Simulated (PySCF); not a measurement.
Consider imidazole, `c1c[nH]cn1` (C3H4N2). Numbering: `[cH:1]1[cH:2][nH:3][cH:4][n:5]1` These are map numbers, not IUPAC locants.

These are calculated values, ωB97X-D3(BJ)/ma-def2-TZVP in PySCF (grid level 2) at geometries from PBE0-D3(BJ)/ma-def2-SVP. Thermal corrections: PBE0-D3(BJ)/ma-def2-SVP frequencies, unscaled, ideal gas at 298.15 K and 1 bar, quasi-RRHO entropy.

Rank these of its positions by gas-phase deprotonation enthalpy, most acidic first.
A. N3 (pyrrole-type nitrogen)
B. C2 (aromatic carbon)
C. C1 (aromatic carbon)

A (1475 kJ/mol), B (1638 kJ/mol), C (1711 kJ/mol).

Not ranked, since the method can't order them against a listed neighbour: C4 (1645 kJ/mol).

For N3 (pyrrole-type nitrogen), what are ΔE (electronic) and ΔG(298 K) of the loss of the proton?

ΔE = 1505 and ΔG = 1445 kJ/mol, beside ΔH = 1475 kJ/mol. The product is `c1c[n-]cn1`.

Caveats: the order of C2 and C4 is undecided: the gaps lie inside the method's error (some 10 kJ/mol, one structure a species).

Cost: the PySCF run behind this (9 atoms in its input) took 11 min of wall time on one thread of Intel Xeon Platinum 8259CL, with a peak memory of 0.71 GiB. The host was shared, so the time is rough.
